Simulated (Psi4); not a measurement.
# HF (hydrogen fluoride) at CCSD/cc-pVTZ, part 2 of 2

Psi4 1.11.

## Step 3: The distorted shape

fh.xyz reads:

```xyz
2
FH
F     -0.507038     0.187994    -0.255339
H      0.390000    -0.144600     0.196400
```

run.py reads:

```python
import numpy as np
from ase.calculators.psi4 import Psi4
from ase.io import read

atoms = read('fh.xyz')
calc = Psi4(atoms=atoms, method='ccsd', basis='cc-pVTZ', memory='1600MB', num_threads=1, charge=0, multiplicity=1, label='psi4-calc')
calc.psi4.set_options({'puream': True, 'e_convergence': 1e-09, 'd_convergence': 1e-08, 'scf_type': 'pk', 'num_frozen_docc': 1})
atoms.calc = calc

print(f'energy: {atoms.get_potential_energy():.6f} eV')
```

The run is started by

```
$ python run.py
```

psi4-calc.dat:

```text
=> Loading Basis Set <=

    Name: CC-PVTZ
    Role: ORBITAL
    Keyword: BASIS

         ---------------------------------------------------------
                                   SCF
                              RHF Reference
                        1 Threads,   1525 MiB Core
         ---------------------------------------------------------

  ==> Geometry <==

    Molecular point group: c1
    Full point group: C_inf_v

    Geometry (in Angstrom), charge = 0, multiplicity = 1:

       Center              X                  Y                   Z               Mass
    ------------   -----------------  -----------------  -----------------  -----------------
         F           -0.045188795332     0.016754610389    -0.022756606982    18.998403162730
         H            0.851849204668    -0.315839389611     0.428982393018     1.007825032230

  Running in c1 symmetry.

  Rotational constants: A = ************  B =     15.73577  C =     15.73577 [cm^-1]
  Rotational constants: A = ************  B = 471746.64008  C = 471746.64008 [MHz]
  Nuclear repulsion =    4.501507329650988

  Charge       = 0
  Multiplicity = 1
  Electrons    = 10
  Nalpha       = 5
  Nbeta        = 5

  ==> Algorithm <==

  SCF Algorithm Type is PK.
  DIIS enabled.
  MOM disabled.
  Fractional occupation disabled.
  Guess Type is SAD.
  Energy threshold   = 1.00e-09
  Density threshold  = 1.00e-08
  Integral threshold = 1.00e-12

  ==> Primary Basis <==

  Basis Set: CC-PVTZ
    Blend: CC-PVTZ
    Number of shells: 16
    Number of basis functions: 44
    Number of Cartesian functions: 50
    Spherical Harmonics?: true
    Max angular momentum: 3

  ==> Integral Setup <==

  Using in-core PK algorithm.
   Calculation information:
      Number of atoms:                   2
      Number of AO shells:              16
      Number of primitives:             34
      Number of atomic orbitals:        50
      Number of basis functions:        44

      Integral cutoff                 1.00e-12
      Number of threads:                 1

  Performing in-core PK
  Using 981090 doubles for integral storage.
  We computed 9316 shell quartets total.
  Whereas there are 9316 unique shell quartets.

  ==> DiskJK: Disk-Based J/K Matrices <==

    J tasked:                  Yes
    K tasked:                  Yes
    wK tasked:                  No
    Memory [MiB]:             1144
    Schwarz Cutoff:          1E-12

  Minimum eigenvalue in the overlap matrix is 7.2610521830E-03.
  Reciprocal condition number of the overlap matrix is 1.9473937115E-03.
    Using symmetric orthogonalization.

  ==> Pre-Iterations <==

  SCF Guess: Superposition of Atomic Densities via on-the-fly atomic UHF (no occupation information).

   -------------------------
    Irrep   Nso     Nmo
   -------------------------
     A         44      44
   -------------------------
    Total      44      44
   -------------------------

  ==> Iterations <==

                        Total Energy        Delta E     RMS |[F,P]|

   @RHF iter SAD:   -99.53211777227492   -9.95321e+01   0.00000e+00
   @RHF iter   1:   -99.98742142414756   -4.55304e-01   7.86792e-03 ADIIS/DIIS
   @RHF iter   2:  -100.01951912847014   -3.20977e-02   5.69768e-03 ADIIS/DIIS
   @RHF iter   3:  -100.03473312204572   -1.52140e-02   4.94186e-04 ADIIS/DIIS
   @RHF iter   4:  -100.03514373586245   -4.10614e-04   1.74927e-04 ADIIS/DIIS
   @RHF iter   5:  -100.03520369176276   -5.99559e-05   3.49033e-05 DIIS
   @RHF iter   6:  -100.03520670007106   -3.00831e-06   5.37873e-06 DIIS
   @RHF iter   7:  -100.03520675923328   -5.91622e-08   4.36921e-07 DIIS
   @RHF iter   8:  -100.03520675950615   -2.72877e-10   5.19817e-08 DIIS
   @RHF iter   9:  -100.03520675950965   -3.49587e-12   4.72565e-09 DIIS
  Energy and wave function converged.

  ==> Post-Iterations <==

    Orbital Energies [Eh]
    ---------------------

    Doubly Occupied:

       1A    -26.286901     2A     -1.552651     3A     -0.706561
       4A     -0.629881     5A     -0.629881

    Virtual:

       6A      0.115951     7A      0.479545     8A      0.804048
       9A      0.804048    10A      0.858441    11A      1.012525
      12A      1.012525    13A      1.300387    14A      1.584517
      15A      2.249688    16A      2.249688    17A      2.433436
      18A      2.433436    19A      2.491382    20A      3.009817
      21A      3.465197    22A      3.465197    23A      3.835772
      24A      3.835772    25A      4.111801    26A      4.111801
      27A      4.129540    28A      4.594447    29A      5.248642
      30A      5.248642    31A      6.342651    32A      7.423906
      33A      7.423906    34A      7.493266    35A      7.493266
      36A      8.016036    37A      8.016036    38A      8.305701
      39A      8.902558    40A      8.902558    41A      9.255550
      42A      9.255550    43A      9.675243    44A     11.261258

    Final Occupation by Irrep:
              A
    DOCC [     5 ]
    NA   [     5 ]
    NB   [     5 ]

  @RHF Final Energy:  -100.03520675950965

   => Energetics <=

    Nuclear Repulsion Energy =              4.5015073296509875
    One-Electron Energy =                -149.4616770478549768
    Two-Electron Energy =                  44.9249629586943513
    Total Energy =                       -100.0352067595096344

Computation Completed

Properties will be evaluated at   0.000000,   0.000000,   0.000000 [a0]

Properties computed using the SCF density matrix

 Multipole Moments:

 ------------------------------------------------------------------------------------
     Multipole            Electronic (a.u.)      Nuclear  (a.u.)        Total (a.u.)
 ------------------------------------------------------------------------------------

 L = 1.  Multiply by 2.5417464519 to convert [e a0] to [Debye]
 Dipole X            :         -0.1016236            0.8412117            0.7395881
 Dipole Y            :          0.0376789           -0.3118953           -0.2742164
 Dipole Z            :         -0.0511766            0.4236254            0.3724488
 Magnitude           :                                                    0.8722977

 ------------------------------------------------------------------------------------

	total time  =          0 seconds =       0.00 minutes
 MINTS: Wrapper to libmints.

   Calculation information:
      Number of threads:                 1
      Number of atoms:                   2
      Number of AO shells:              16
      Number of SO shells:              16
      Number of primitives:             34
      Number of atomic orbitals:        50
      Number of basis functions:        44

      Number of irreps:                  1
      Integral cutoff                 1.00e-12
      Number of functions per irrep: [  44 ]

 OEINTS: Overlap, kinetic, potential, dipole, and quadrupole integrals
         stored in file 35.

      Computing two-electron integrals...done
      Computed 389175 non-zero two-electron integrals.
        Stored in file 33.

	Wfn Parameters:
	--------------------
	Wavefunction         = CCSD
	Number of irreps     = 1
	Number of MOs        = 44
	Number of active MOs = 43
	AO-Basis             = NONE
	Semicanonical        = false
	Reference            = RHF
	Print Level          = 1

	IRREP	# MOs	# FZDC	# DOCC	# SOCC	# VIRT	# FZVR
	-----	-----	------	------	------	------	------
	 A	   44	    1	    4	    0	    39	    0
	Transforming integrals...
	IWL integrals will be deleted.
	(OO|OO)...
	Presorting SO-basis two-electron integrals.
	Sorting File: SO Ints (nn|nn) nbuckets = 1
	Constructing frozen core operators
	Starting first half-transformation.
	Sorting half-transformed integrals.
	First half integral transformation complete.
	Starting second half-transformation.
	Two-electron integral transformation complete.
	(OO|OV)...
	Starting second half-transformation.
	Two-electron integral transformation complete.
	(OO|VV)...
	Starting second half-transformation.
	Two-electron integral transformation complete.
	(OV|OO)...
	Starting first half-transformation.
	Sorting half-transformed integrals.
	First half integral transformation complete.
	Starting second half-transformation.
	Two-electron integral transformation complete.
	(OV|OV)...
	Starting second half-transformation.
	Two-electron integral transformation complete.
	(OV|VV)...
	Starting second half-transformation.
	Two-electron integral transformation complete.
	(VV|OO)...
	Starting first half-transformation.
	Sorting half-transformed integrals.
	First half integral transformation complete.
	Starting second half-transformation.
	Two-electron integral transformation complete.
	(VV|OV)...
	Starting second half-transformation.
	Two-electron integral transformation complete.
	(VV|VV)...
	Starting second half-transformation.
	Two-electron integral transformation complete.
	Frozen core energy     =    -76.47825798304493

	Size of irrep 0 of <ab|cd> integrals:      2.313 (MW) /     18.508 (MB)
	Total:                                     2.313 (MW) /     18.508 (MB)

	Size of irrep 0 of <ia|bc> integrals:      0.237 (MW) /      1.898 (MB)
	Total:                                     0.237 (MW) /      1.898 (MB)

	Size of irrep 0 of tijab amplitudes:       0.024 (MW) /      0.195 (MB)
	Total:                                     0.024 (MW) /      0.195 (MB)

	Nuclear Rep. energy          =      4.50150732965099
	SCF energy                   =   -100.03520675950965
	One-electron energy          =    -49.07896313748908
	Two-electron energy          =     21.02050703137336
	Reference energy             =   -100.03520675950966

	total time  =          0 seconds =       0.00 minutes
            **************************
            *                        *
            *        CCENERGY        *
            *                        *
            **************************

    Nuclear Rep. energy (wfn)     =    4.501507329650988
    SCF energy          (wfn)     = -100.035206759509649
    Reference energy    (file100) = -100.035206759509663

    Input parameters:
    -----------------
    Wave function   =     CCSD
    Reference wfn   =     RHF
    Brueckner       =     No
    Memory (Mbytes) =     1600.0
    Maxiter         =     50
    R_Convergence   =     1.0e-07
    E_Convergence   =     1.0e-09
    Restart         =     Yes
    DIIS            =     Yes
    AO Basis        =     NONE
    ABCD            =     NEW
    Cache Level     =     2
    Cache Type      =     LOW
    Print Level     =     1
    Num. of threads =     1
    # Amps to Print =     10
    Print MP2 Amps? =     No
    Analyze T2 Amps =     No
    Print Pair Ener =     No
    Local CC        =     No
    SCS-MP2         =     False
    SCSN-MP2        =     False
    SCS-CCSD        =     False

MP2 correlation energy -0.2784550841738353
                Solving CC Amplitude Equations
                ------------------------------
  Iter             Energy              RMS        T1Diag      D1Diag    New D1Diag    D2Diag
  ----     ---------------------    ---------   ----------  ----------  ----------   --------
     0        -0.278455084173835    0.000e+00    0.000000    0.000000    0.000000    0.123611
     1        -0.273928759364456    3.073e-02    0.007464    0.014119    0.014119    0.126366
     2        -0.278792353604219    1.150e-02    0.007328    0.014189    0.014189    0.133118
     3        -0.279987698818821    4.275e-03    0.008357    0.016804    0.016804    0.136555
     4        -0.279871380563489    8.224e-04    0.008406    0.017083    0.017083    0.137052
     5        -0.279891275072766    2.758e-04    0.008442    0.017292    0.017292    0.137224
     6        -0.279892744955787    6.719e-05    0.008450    0.017344    0.017344    0.137239
     7        -0.279891389269648    1.747e-05    0.008451    0.017355    0.017355    0.137238
     8        -0.279891427440120    4.079e-06    0.008451    0.017358    0.017358    0.137238
     9        -0.279891350588434    6.128e-07    0.008452    0.017358    0.017358    0.137238
    10        -0.279891352141187    1.200e-07    0.008452    0.017358    0.017358    0.137238
    11        -0.279891354824848    2.565e-08    0.008452    0.017358    0.017358    0.137238
    12        -0.279891354709054    6.487e-09    0.008452    0.017358    0.017358    0.137238
    13        -0.279891354938883    1.417e-09    0.008452    0.017358    0.017358    0.137238

    Iterations converged.

    Largest TIA Amplitudes:
              1   0         0.0107775467
              1   1        -0.0089663447
              2   3        -0.0083690569
              3   2         0.0083690569
              1   7         0.0066241405
              1  22         0.0051255419
              2   2        -0.0048340083
              3   3        -0.0048340083
              2  24         0.0042580384
              3  23         0.0042580384

    Largest TIjAb Amplitudes:
      1   1   1   1        -0.0468447425
      1   1   0   0        -0.0388473418
      1   1   0   1         0.0382203094
      1   1   1   0         0.0382203094
      1   1   1   7        -0.0214469436
      1   1   7   1        -0.0214469436
      2   2   6   6        -0.0210458237
      3   3   5   5        -0.0210458237
      1   1   4   4        -0.0194481308
      1   1   0   7         0.0177609888

    SCF energy       (wfn)                    = -100.035206759509649
    Reference energy (file100)                = -100.035206759509663

    Opposite-spin MP2 correlation energy      =   -0.207646599849147
    Same-spin MP2 correlation energy          =   -0.070808484324689
    Singles MP2 correlation energy            =   -0.000000000000000
    MP2 correlation energy                    =   -0.278455084173835
      * MP2 total energy                      = -100.313661843683505

    Opposite-spin CCSD correlation energy     =   -0.217455975274075
    Same-spin CCSD correlation energy         =   -0.062435379664807
    Singles CCSD correlation energy           =    0.000000000000000
    CCSD correlation energy                   =   -0.279891354938883
      * CCSD total energy                     = -100.315098114448546
```

On the terminal:

```text
energy: -2729.712859 eV
```

Run time: 4.5 s. Hardware: 1 thread of Intel Xeon 6975P-C (Granite Rapids), shared host; peak memory 0.26 GiB.

## Step 4: What came out

This closing draws on all 2 parts.

At CCSD/cc-pVTZ, 1 core orbital frozen:

| quantity | value |
| --- | --- |
| first shape: total energy | -100.33197 Eh |
| first shape: HOMO energy (Hartree–Fock orbitals) | -17.49 eV |
| first shape: LUMO energy (Hartree–Fock orbitals) | 3.88 eV |
| first shape: HOMO–LUMO gap (Hartree–Fock orbitals) | 21.37 eV |
| first shape: correlation energy (1 core orbital frozen) | -274.1 mEh |
| first shape: T1 diagnostic | 0.007 |
| distorted shape: total energy | -100.31510 Eh |
| distorted shape: HOMO energy (Hartree–Fock orbitals) | -17.14 eV |
| distorted shape: LUMO energy (Hartree–Fock orbitals) | 3.16 eV |
| distorted shape: HOMO–LUMO gap (Hartree–Fock orbitals) | 20.30 eV |
| distorted shape: correlation energy (1 core orbital frozen) | -279.9 mEh |
| distorted shape: T1 diagnostic | 0.008 |
| energy change with the F1–H2 bond stretched from 0.920 to 1.058 Å | 0.459 eV |

**Reading.** With the F1–H2 bond stretched from 0.920 to 1.058 Å the energy rises by 0.46 eV (44.3 kJ/mol). The first shape isn't relaxed at this level, so the change isn't measured from a minimum.
